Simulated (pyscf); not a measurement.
H₂N–NH₂ + silane (SiH₄) → H₂N–NH–SiH₃ + hydrogen (H₂), a four-centre exchange (singlet surface; H–N, H–Si broken, N–Si, H–H formed). Single points on ωB97X-D3(BJ)/def2-SVP structures (PySCF, gas phase). Energies in eV from the separated reactants.

Small-basis levels: PySCF, no dispersion term, spherical d functions. 

Task: In single points BP86/6-31G* puts the saddle at 1.60 eV and the reaction energy at -0.16 eV. Should these be trusted to within a few kcal/mol? Compare with ωB97M-D3(BJ)/def2-TZVP.

Result: ωB97M-D3(BJ)/def2-TZVP gives ΔE‡ = 1.73 eV and ΔE = -0.19 eV. BP86/6-31G* lies 0.13 eV under it in the barrier and 0.04 eV over it in the reaction energy, so on this step the two levels agree to within a few kcal/mol, with the barrier the less certain of the two numbers. One step doesn't show that this holds for others. ωB97M-D3(BJ)/def2-TZVP has limits of its own. At the saddle there is also a short H–Si contact that neither side keeps. H₂N–NH–SiH₃ lies 2.49 eV over its isomer H₂N–SiH₂–NH₂ (electronic energy, ωB97M-D3(BJ)/def2-TZVP). This is the saddle that the search found; another between the same sides may lie lower.
